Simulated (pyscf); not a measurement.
**Routes from CH₄ + :HSi–Cl [singlet]**

Candidate steps break at most two bonds and form at most two. Each was searched with GFN2-xTB (tblite) first. PySCF, gas phase, ωB97X-D3(BJ)/def2-SVP geometries. MP2 and CC: frozen core, UHF for open shells. ΔMP2 is the change of the MP2 total energy from the triple- to the quadruple-zeta basis. Energies: CCSD(T)/def2-TZVPP + ΔMP2(QZVPP), kcal/mol, from the separated reactants, singlet surface; ΔG‡ with ideal gas, 1 atm, RRHO with modes under 100 cm⁻¹ raised to 100, one conformer, R ln 2 for chiral ones without a mode under 150 cm⁻¹.

```tsv
products	type	ΔE‡	ΔE	ΔG‡ 298 K	ΔG‡ 900 K	ν‡ (cm⁻¹)
H₃C–SiH₂–Cl	insertion	30.9	-46.4	39.8	59.1	1396i
H₃C–SiH: [singlet] + HCl	four-centre exchange	39.9	+32.9	47.4	66.3	1003i
```

Row 2: On the product side the descent ends in a complex, 7.4 kcal/mol under the separated species and 10.2 kcal/mol under the saddle at ωB97X-D3(BJ)/def2-TZVP. 

Also open is the exit to H₃C–Si:–Cl [singlet] + H₂ (barrier +26.6 kcal/mol at ωB97M-D3(BJ), another level than the table's, so its rank against row 1 is left open). Plain bond fissions and candidates not yet searched are not listed, and one of them may be faster. Each barrier is that of the saddle found; lower ones may exist. The CCSD(T) − MP2 part came from the unnamed code, without density fitting, on the same reference.
